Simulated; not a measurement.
Input file for the program: R-CCSD(T)/aug-cc-pV(T+d)Z on CH3F (SMILES CF). Files ending in .json are basis or fitting sets from the Basis Set Exchange.

Input:
```yaml
crystal:
  periodic: [false, false, false]
  atoms:
    - {symbol: C, position_ang: [-0.52593716, -0.43798256, -0.35759082]}
    - {symbol: F, position_ang: [0.62569914, 0.27791366, 0.00515469]}
    - {symbol: H, position_ang: [-1.39619282, 0.16936340, -0.11413249]}
    - {symbol: H, position_ang: [-0.47573475, -0.63352339, -1.42742892]}
    - {symbol: H, position_ang: [-0.54005836, -1.36946935, 0.20638247]}
basis:
  gaussian:
    orbitals: aug-cc-pV_T+d_Z.json
magnetization: {spin_polarized: false}
correlation: {method: ccsd_t, electrons: outside_noble_gas}
scf: {lower_state_search: off}
```

Program output:

```
Functional definition: HF
[...]
these checks for a lower state are left out or cut short: stability, starts, cluster_reference, orbital_swaps, neighbouring_geometries, increment
integrals: 0.44 GiB planned
928 factors; integrals over basis functions are off by at most 9.7e-4 eV
mean field: 0.32 GiB planned
mean field evaluation 1: about -3784.0371 eV, gradient 2.2e1 eV
mean field evaluation 2: about -3784.0373 eV, gradient 2.2e1 eV
mean field evaluation 4: about -3784.9961 eV, gradient 2.5e0 eV
mean field evaluation 8: about -3785.0105 eV, gradient 4.4e-5 eV
mean field -3785.01049884 eV, -139.0965702600 hartree, gradient 1.7e-6 eV, S^2 0.000000; 0 other end points of the search recorded, 0 dependent functions left out
2 core orbitals not correlated
reference -3785.01049884 eV, -139.0965702600 hartree; 7, 7 occupied and 152, 152 virtual orbitals, 928 factors
second order -12.10373961 eV of doubles, -0.00000000 eV of singles
coupled cluster: 1.19 GiB planned
cycle   1  -12.19925418 eV  change   -9.6e-2 eV  update   6.8e-2
cycle   2  -12.45881888 eV  change   -2.6e-1 eV  update   2.0e-2
cycle   3  -12.52281438 eV  change   -6.4e-2 eV  update   9.1e-3
cycle   4  -12.51652826 eV  change    6.3e-3 eV  update   1.6e-3
cycle   5  -12.51618910 eV  change    3.4e-4 eV  update   5.9e-4
cycle   6  -12.51660941 eV  change   -4.2e-4 eV  update   1.8e-4
cycle   7  -12.51659464 eV  change    1.5e-5 eV  update   5.4e-5
cycle   8  -12.51656802 eV  change    2.7e-5 eV  update   1.8e-5
cycle   9  -12.51657120 eV  change   -3.2e-6 eV  update   6.0e-6
perturbative correction -0.39776287 eV, -0.0146175160 hartree
Total energy: -3797.92483291 eV, -139.5711632835 hartree
Checks for a lower state left out: stability, starts, cluster_reference, orbital_swaps, neighbouring_geometries, increment
```

The run converged.

Cost: about 20 core-seconds (a rough figure).
